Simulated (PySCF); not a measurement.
CH₄, triplet, at the geometry of the source list (a higher spin typed on purpose: for a closed-shell molecule this is an excited state), with bond 5-1 at 2.2 times its length; HF/6-311G** (PySCF).

PySCF was given this input:
```python
from pyscf import gto, scf

mol = gto.Mole()
mol.atom = '''
    C    -0.000000   -0.000000    0.000000
    H    -0.706400   -0.282000   -0.768700
    H     0.115100    1.075200    0.007000
    H    -0.364700   -0.329700    0.963100
    H     2.103200   -1.019700   -0.443080
'''
mol.basis = '6-311g**'
mol.charge = 0
mol.spin = 2
mol.verbose = 4
mol.build()

mf = scf.UHF(mol)
mf.kernel()
mo_i, mo_e, stable_i, stable_e = mf.stability(internal=True, external=True, return_status=True, nroots=6, tol=1e-6)
print('internally stable:', stable_i, ' externally stable:', stable_e)
if not stable_i:
    umf = mf.copy()
    umf.scf_summary = {}
    umf.kernel(umf.make_rdm1(mo_i, mf.mo_occ))
```

### Question
Predict the main parts of the log of this PySCF run.

### Answer

```
PySCF version 2.14.0

[INPUT] verbose = 4
[INPUT] num. atoms = 5
[INPUT] num. electrons = 10
[INPUT] charge = 0
[INPUT] spin (= nelec alpha-beta = 2S) = 2
[INPUT] symmetry False subgroup None
[INPUT] Mole.unit = angstrom
[INPUT] Symbol           X                Y                Z      unit          X                Y                Z       unit  Magmom
[INPUT]  1 C      0.000000000000   0.000000000000   0.000000000000 AA    0.000000000000   0.000000000000   0.000000000000 Bohr   0.0
[INPUT]  2 H     -0.706400000000  -0.282000000000  -0.768700000000 AA   -1.334902534393  -0.532902767127  -1.452632471953 Bohr   0.0
[INPUT]  3 H      0.115100000000   1.075200000000   0.007000000000 AA    0.217507476937   2.031833529132   0.013228082872 Bohr   0.0
[INPUT]  4 H     -0.364700000000  -0.329700000000   0.963100000000 AA   -0.689183117629  -0.623042703269   1.819995230569 Bohr   0.0
[INPUT]  5 H      2.103200000000  -1.019700000000  -0.443080000000 AA    3.974471985185  -1.926953729219  -0.837299851272 Bohr   0.0

nuclear repulsion = 11.5852528402619
number of shells = 24
number of NR pGTOs = 63
number of NR cGTOs = 42
basis = 6-311g**
ecp = {}

******** <class 'pyscf.scf.uhf.UHF'> ********
method = UHF
initial guess = minao
damping factor = 0
level_shift factor = 0
DIIS = <class 'pyscf.scf.diis.CDIIS'>
diis_start_cycle = 1
diis_space = 8
diis_damp = 0
SCF conv_tol = 1e-09
SCF conv_tol_grad = None
SCF max_cycles = 50
direct_scf = True
direct_scf_tol = 1e-13
number electrons alpha = 6  beta = 4
Set gradient conv threshold to 3.16228e-05
init E= -39.6712713062849

cycle= 1 E= -40.0209668046097  delta_E= -0.35  |g|= 0.16  |ddm|= 1.06
cycle= 2 E= -40.0453709500086  delta_E= -0.0244  |g|= 0.0592  |ddm|= 0.267
cycle= 3 E= -40.0490548115613  delta_E= -0.00368  |g|= 0.0227  |ddm|= 0.0997
cycle= 4 E= -40.0497157154801  delta_E= -0.000661  |g|= 0.00862  |ddm|= 0.0456
cycle= 5 E= -40.0498613346165  delta_E= -0.000146  |g|= 0.0034  |ddm|= 0.0189
cycle= 6 E= -40.0498877870682  delta_E= -2.65e-05  |g|= 0.00106  |ddm|= 0.00799
cycle= 7 E= -40.0498902220732  delta_E= -2.44e-06  |g|= 0.000272  |ddm|= 0.00277
cycle= 8 E= -40.0498903525575  delta_E= -1.3e-07  |g|= 5.83e-05  |ddm|= 0.000657
cycle= 9 E= -40.0498903581738  delta_E= -5.62e-09  |g|= 1.44e-05  |ddm|= 0.000151
cycle= 10 E= -40.0498903585715  delta_E= -3.98e-10  |g|= 4.08e-06  |ddm|= 4.37e-05
Extra cycle  E= -40.0498903585951  delta_E= -2.36e-11  |g|= 2.14e-06  |ddm|= 7.22e-06
converged SCF energy = -40.0498903585951  <S^2> = 2.008313  2S+1 = 3.0055369
uhf_internal: lowest eigs of H = [0.48274078 0.48276291 0.59046243 0.67188644 0.67279208 0.672828  ]
<class 'pyscf.scf.uhf.UHF'> wavefunction is stable in the internal stability analysis
uhf_real2complex: lowest eigs of H = [0.25770684 0.25771929 0.31550118 0.36327131 0.3632782  0.42933464]
<class 'pyscf.scf.uhf.UHF'> wavefunction is stable in the real -> complex stability analysis
uhf_external: lowest eigs of H = [-3.17238832e-02  3.26790025e-09  2.36927934e-01  2.36938317e-01
  2.76868485e-01  3.09736760e-01]
<class 'pyscf.scf.uhf.UHF'> wavefunction has an UHF/UKS -> GHF/GKS instability
internally stable: True  externally stable: False
```
